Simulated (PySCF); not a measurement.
# C₄H₅FO: a tour of settings, part 2 of 2

PySCF 2.14.0. Atoms count from 0.

**6. Spin-spin couplings: BHandHLYP/pcseg-1 in chloroform**

What the job is given:

```
{"job": {"kind": "j", "xc": "BHandHLYP", "basis": "pcseg-1", "solvent": "chloroform", "scf": {"conv": 1e-08}}, "charge": 0, "multiplicity": 1}
C     -1.381191     0.030838    -0.453603
C     -0.533053    -0.619759     0.601723
O     -0.981052    -1.392286     1.417316
C      0.911715    -0.283926     0.622449
C      1.585133     0.529599    -0.180528
F      1.044892     1.214082    -1.190097
H     -1.011860    -0.230017    -1.443356
H     -2.410107    -0.302492    -0.348279
H     -1.335765     1.113563    -0.355602
H      1.469619    -0.779963     1.403484
H      2.647092     0.723031    -0.099472
```

Level: BHandHLYP/pcseg-1 indirect spin-spin coupling, non-relativistic, IEF-PCM chloroform.

The log of the run:

```text
final grid: 94504 points
cycle   1  E = -330.0954205827  dE =  1.006e+00  |g| = 8.078e-01  |ddm| = 3.279e+00
cycle   2  E = -329.9864297153  dE =  1.090e-01  |g| = 1.146e+00  |ddm| = 1.818e+00
cycle   3  E = -330.2330624629  dE = -2.466e-01  |g| = 8.624e-02  |ddm| = 1.210e+00
cycle   4  E = -330.2343588153  dE = -1.296e-03  |g| = 5.156e-02  |ddm| = 9.965e-02
cycle   5  E = -330.2349250988  dE = -5.663e-04  |g| = 9.658e-03  |ddm| = 5.024e-02
cycle   6  E = -330.2349486058  dE = -2.351e-05  |g| = 3.556e-03  |ddm| = 1.498e-02
cycle   7  E = -330.2349525590  dE = -3.953e-06  |g| = 1.037e-03  |ddm| = 6.148e-03
cycle   8  E = -330.2349529701  dE = -4.111e-07  |g| = 1.772e-04  |ddm| = 3.044e-03
cycle   9  E = -330.2349529803  dE = -1.016e-08  |g| = 5.430e-05  |ddm| = 3.986e-04
cycle  10  E = -330.2349529809  dE = -6.144e-10  |g| = 1.736e-05  |ddm| = 7.798e-05
converged SCF energy = -330.2349529809

Indirect spin-spin couplings (Hz)
  i      j    bonds     total        FC       PSO       DSO        SD
  0 C    1 C    1     57.946    59.572    -1.886     0.261         -
  0 C    2 O    2     -1.896    -3.761     1.825     0.040         -
  0 C    3 C    2     11.893    11.992    -0.107     0.008         -
  0 C    4 C    3     -0.550    -0.406    -0.145     0.002         -
  0 C    5 F    4      7.753     7.448     0.199     0.169    -0.063
  0 C    6 H    1    145.470   143.919     0.789     0.762         -
  0 C    7 H    1    147.942   146.522     0.720     0.700         -
  0 C    8 H    1    145.506   143.956     0.788     0.762         -
  0 C    9 H    3      3.045     3.195     0.319    -0.468         -
  1 C    2 O    1      1.446   -18.022    19.559    -0.091         -
  1 C    3 C    1     71.147    73.344    -2.501     0.304         -
  1 C    4 C    2     -5.217    -5.526     0.294     0.014         -
  1 C    5 F    3     -9.083    -7.807     0.840     0.078    -2.194
  1 C    6 H    2     -5.718    -5.666    -0.123     0.071         -
  1 C    7 H    2     -6.268    -5.844    -0.395    -0.028         -
  1 C    8 H    2     -5.686    -5.630    -0.126     0.070         -
  1 C    9 H    2     -3.840    -3.320    -0.444    -0.076         -
  1 C   10 H    3      8.698     8.897     0.190    -0.390         -
  2 O    3 C    2     -2.463    -2.712     0.226     0.023         -
  2 O    4 C    3     -7.403    -6.289    -1.167     0.052         -
  2 O    5 F    4    -20.523    -7.343    -2.244     0.172   -11.108
  2 O    6 H    3     -4.655    -5.156     0.247     0.254         -
  2 O    7 H    3     -1.273    -1.980     0.686     0.021         -
  2 O    8 H    3     -4.642    -5.147     0.251     0.254         -
  2 O    9 H    3     -1.588    -1.962     0.361     0.013         -
  2 O   10 H    4      1.874     1.774    -0.108     0.208         -
  3 C    4 C    1    106.844   116.019    -9.411     0.237         -
  3 C    5 F    2     25.839    38.327   -26.271    -0.232    14.015
  3 C    6 H    3      0.154     0.206    -0.075     0.023         -
  3 C    7 H    3      3.702     3.852     0.273    -0.423         -
  3 C    8 H    3      0.149     0.200    -0.075     0.025         -
  3 C    9 H    1    173.082   172.167    -0.030     0.946         -
  3 C   10 H    2      4.330     5.511    -0.722    -0.459         -
  4 C    5 F    1   -243.136  -215.085   -19.702     0.814    -9.163
  4 C    6 H    4     -0.647    -0.511    -0.172     0.036         -
  4 C    7 H    4     -0.167     0.033     0.170    -0.370         -
  4 C    8 H    4     -0.638    -0.502    -0.173     0.037         -
  4 C    9 H    2      1.924     3.503    -1.295    -0.284         -
  4 C   10 H    1    213.446   213.083    -0.593     0.956         -
  5 F    6 H    5      5.649     6.052    -1.777     1.238     0.135
  5 F    7 H    5      7.729     8.341     0.483    -1.073    -0.022
  5 F    8 H    5      5.657     6.059    -1.776     1.240     0.134
  5 F    9 H    3     24.981    31.345    -4.951    -2.240     0.827
  5 F   10 H    2     79.743    82.175     1.736    -1.599    -2.569
  6 H    7 H    2    -13.749   -13.228     2.004    -2.525         -
  6 H    8 H    2    -19.702   -19.400     1.860    -2.162         -
  6 H    9 H    4     -0.787    -0.197     1.028    -1.618         -
  6 H   10 H    5     -0.295     0.250     0.859    -1.403         -
  7 H    8 H    2    -13.714   -13.193     2.003    -2.525         -
  7 H    9 H    4      1.187     1.825     1.222    -1.860         -
  7 H   10 H    5     -0.521     0.087     1.083    -1.691         -
  8 H    9 H    4     -0.780    -0.191     1.026    -1.616         -
  8 H   10 H    5     -0.298     0.246     0.857    -1.401         -
  9 H   10 H    3      6.256     6.485     0.173    -0.402         -
```

Wall time 10 s (1 thread of Arm Neoverse V1, shared host); peak memory 0.61 GiB.

This basis has no tight s functions, so the Fermi-contact terms are rough.

Beyond four bonds or across contacts, the largest of 1 Hz or more: F5–H7 7.7 Hz, F5–H8 5.7 Hz, F5–H6 5.6 Hz.

A choice of the couplings up to four bonds, sorted by the number of bonds, with means over like pairs; isotopes 13C, 19F, 1H, 17O:

| pair | bonds | J (Hz) | Fermi contact (Hz) | dihedral (°) |
| --- | --- | --- | --- | --- |
| C4–F5 | 1 | -243.1 | -215.1 | – |
| C4–H10 | 1 | 213.4 | 213.1 | – |
| C3–H9 | 1 | 173.1 | 172.2 | – |
| C0–H6 | 1 | 146.3 | 144.8 | – |
| C3–C4 | 1 | 106.8 | 116.0 | – |
| C1–C3 | 1 | 71.1 | 73.3 | – |
| C0–C1 | 1 | 57.9 | 59.6 | – |
| C1–O2 | 1 | 1.4 | -18.0 | – |
| F5–H10 | 2 | 79.7 | 82.2 | – |
| C3–F5 | 2 | 25.8 | 38.3 | – |
| H6–H7 | 2 | -15.7 | -15.3 | – |
| C0–C3 | 2 | 11.9 | 12.0 | – |
| C1–H6 | 2 | -5.9 | -5.7 | – |
| C1–C4 | 2 | -5.2 | -5.5 | – |
| C3–H10 | 2 | 4.3 | 5.5 | – |
| C1–H9 | 2 | -3.8 | -3.3 | – |
| O2–C3 | 2 | -2.5 | -2.7 | – |
| F5–H9 | 3 | 25.0 | 31.3 | 180 |
| C1–F5 | 3 | -9.1 | -7.8 | 0 |
| C1–H10 | 3 | 8.7 | 8.9 | -180 |
| O2–C4 | 3 | -7.4 | -6.3 | 180 |
| H9–H10 | 3 | 6.3 | 6.5 | 0 |
| O2–H6 | 3 | -3.5 | -4.1 | – |
| C0–H9 | 3 | 3.0 | 3.2 | 180 |
| O2–H9 | 3 | -1.6 | -2.0 | 0 |
| C3–H6 | 3 | 1.3 | 1.4 | – |
| O2–F5 | 4 | -20.5 | -7.3 | – |
| C0–F5 | 4 | 7.8 | 7.4 | – |
| O2–H10 | 4 | 1.9 | 1.8 | – |

The spin-dipole term was solved for some atoms only; pairs without it lack that part.

The response was solved for the nuclei of C, F, H alone, so couplings that need other nuclei can be missing.

Quadrupole couplings from the field gradients of the same density:

| atom | isotope | eQq/h (MHz) | η |
| --- | --- | --- | --- |
| O2 | 17O | 12.2 | 0.30 |

Shifts (PBE0/pcSseg-1, scaled to CDCl3) and these couplings together give the proton spectrum at 400 MHz below.

1H NMR δ 7.00 (dd, J = 79.7, 6.3 Hz, 1H), 5.25 (dd, J = 25.0, 6.3 Hz, 1H), 2.45 (d, J = 6.3 Hz, 3H).

**7. Comparing the runs: NMR shifts**

Shifts (ppm) of some atoms, chosen among heavy atoms and hydrogens apart, with basis size and wall time:

| run | C1 | C4 | C3 | H10 | H9 | O2 | F5 | functions | time |
| --- | --- | --- | --- | --- | --- | --- | --- | --- | --- |
| PBE0/pcSseg-1 | 198.0 | 168.0 | 120.8 | 7.31 | 5.45 | 694.7 | -94.7 | 127 | 9.4 s |
| X3LYP/IGLO-III | 205.3 | 171.4 | 124.2 | 7.43 | 5.61 | 668.6 | -104.1 | 260 | 34 s |

**8. Summary of results**

What follows sums up all 2 parts.

```
                                                              quantity                                            value
                                13C shifts against TMS (PBE0/pcSseg-1)                    198.0, 168.0, 120.8, 34.9 ppm
1H shifts against TMS (PBE0/pcSseg-1, means over atoms taken as alike)                             7.31, 5.45, 2.49 ppm
                                17O shifts against H2O (PBE0/pcSseg-1)                                        694.7 ppm
                              19F shifts against CFCl3 (PBE0/pcSseg-1)                                        -94.7 ppm
                                       lowest singlet (PBE0/def2-SVPD)                      3.85 eV (322 nm), f = 0.000
                              brightest single state of those computed                      state 2, 6.21 eV, f = 0.320
                                                        lowest triplet                                          3.31 eV
                     largest coupling of the table (BHandHLYP/pcseg-1)                         1J(C,F) C4–F5, -243.1 Hz
                                              range of the shift of O2                               668.6 to 694.7 ppm
                                         property runs in this session  5, of which 0 failed and 1 gave unsound results
```

Single values in the summary come from the first sound run of each kind (PBE0/pcSseg-1; PBE0/def2-SVPD; BHandHLYP/pcseg-1), which need not be the best level. C1 (ketone carbonyl carbon) lies farthest downfield among carbon, at 198.0 ppm; low-lying n→π* states of the double bond to the heteroatom give a large paramagnetic term (-258 ppm). At PBE0/pcSseg-1: The widest tensor belongs to O2: span 1290 ppm, with a paramagnetic part of -758 ppm. The first singlet state (HOMO→LUMO 0.97) lies at 3.85 eV and is dark; of the 6 states computed, the strongest absorption comes from state 2 at 6.21 eV. The lowest triplet lies 0.54 eV below the lowest singlet (triplets in Tamm-Dancoff, singlets in full TDDFT). In the run at BHandHLYP/pcseg-1, the largest coupling of the table is C4–F5, -243.1 Hz, of which the Fermi-contact term gives -215.1 Hz. Couplings across rotatable bonds belong to this one conformer; where others are populated, the observed values are averages. In ppm, O2 moves most: its shift spreads over 26.1 ppm, from 668.6 (X3LYP/IGLO-III) to 694.7 (PBE0/pcSseg-1). Part of that comes from the computed reference. Couplings from bases without tight functions are rough.
